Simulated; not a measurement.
Geometry optimisation, UKS PBE/def2-SVP.

The input (input.yaml):

```yaml
crystal:
  periodic: [false, false, false]
  atoms:
    - { symbol: H, position_ang: [-0.399274, 0.12636, 0.452916] }
    - { symbol: C, position_ang: [0.543134, -0.409106, 0.659158] }
    - { symbol: "N", position_ang: [1.370637, -0.581355, -0.494738] }
    - { symbol: C, position_ang: [-2.378494, 1.231159, -0.189827] }
    - { symbol: "N", position_ang: [-3.222798, 1.762635, -0.825511] }
    - { symbol: H, position_ang: [0.257286, -1.391286, 1.083847] }
    - { symbol: H, position_ang: [1.073834, 0.176467, 1.434985] }
    - { symbol: H, position_ang: [1.762243, 0.277456, -0.894544] }
    - { symbol: H, position_ang: [0.993432, -1.192431, -1.226287] }
magnetization:
  spin_polarized: true
  initial_magnetization: 1
basis:
  gaussian: { orbitals: def2-SVP }
hamiltonian:
  xc: pbe
relax:
  f_tol: 0.03
  max_steps: 50
```

Launched with:

```bash
$ dft run input.yaml --threads 2 --pin off --max-ram 3072MiB --backend cpu --events-out ev --progress --plain --runs-dir out
```

Question: Where does it end, and by what steps?

Answer: The forces met the threshold. After 20 steps the energy has fallen by 1.079 eV; H1 moved furthest, 0.88 Å. Parted: H1–C2. Joined: H1–C4.

```tsv
step	energy less start (eV)	largest force component (eV/Å)	accepted
0	0.0000	1.224	yes
1	-0.1507	0.890	yes
2	-0.3182	1.777	yes
3	-0.5549	1.349	yes
4	-0.8062	1.384	yes
5	-0.9453	1.316	yes
6	-0.9304	2.553	no
7	-1.0454	0.654	yes
8	-1.0669	0.231	yes
9	-1.0724	0.306	yes
10	-1.0755	0.173	yes
11	-1.0743	0.184	no
12	-1.0782	0.063	yes
13	-1.0784	0.051	yes
14	-1.0786	0.050	yes
15	-1.0787	0.151	yes
16	-1.0789	0.102	yes
17	-1.0791	0.058	yes
18	-1.0792	0.048	yes
19	-1.0792	0.045	yes
20	-1.0793	0.014	yes
```

```xyz
9
Properties=species:S:1:pos:R:3
H -1.136 0.531 0.179
C 0.665 -0.480 0.678
N 1.409 -0.599 -0.489
C -2.047 1.064 -0.183
N -2.995 1.624 -0.577
H 0.220 -1.412 1.064
H 1.044 0.239 1.422
H 1.792 0.262 -0.886
H 1.048 -1.229 -1.209
```

Whether the end is a true minimum wasn't checked by a vibrational analysis.

Run time: 28 s on 2 threads of AMD EPYC 7B13 (Zen 3), on a shared host, peak memory 0.19 GiB.
